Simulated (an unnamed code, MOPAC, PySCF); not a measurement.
Complex: H2O (SMILES O) (first 3 atoms) with ClF (SMILES FCl); geometry from B3LYP-D3(BJ)/def2-TZVP, rigid monomers moved along the line of their centres of mass till O1···Cl5 is 2.82 Å.
(charge 0, multiplicity 1):
```xyz
5

O     -0.329     0.464     0.027
H     -0.715    -0.333    -0.355
H      0.547     0.550    -0.368
F      0.448    -0.582     4.320
Cl     0.144    -0.172     2.730
```

Counterpoise-corrected where a basis set is named; no monomer relaxation. Rows marked so take none.

Correlated levels freeze the cores. Rows in 6-31G* carry no dispersion term and start afresh at each structure (6-31G* with six Cartesian d functions). The state that PM6 reach isn't checked.

Programs: the unnamed code with Gaussian orbitals; MOPAC for PM6 (differences of heats of formation); PySCF for 6-31G* rows.

### Question
One of these levels gives -2.88 kcal/mol for the interaction energy. Which?
(A) PBE/def2-TZVPPD
(B) B3LYP/6-31G* (no counterpoise)
(C) PM6
(D) MP2/aug-cc-pV(Q+d)Z

### Answer
C, PM6. The others give -5.79 (PBE/def2-TZVPPD), -7.05 (B3LYP/6-31G* (no counterpoise)), -4.84 (MP2/aug-cc-pV(Q+d)Z)
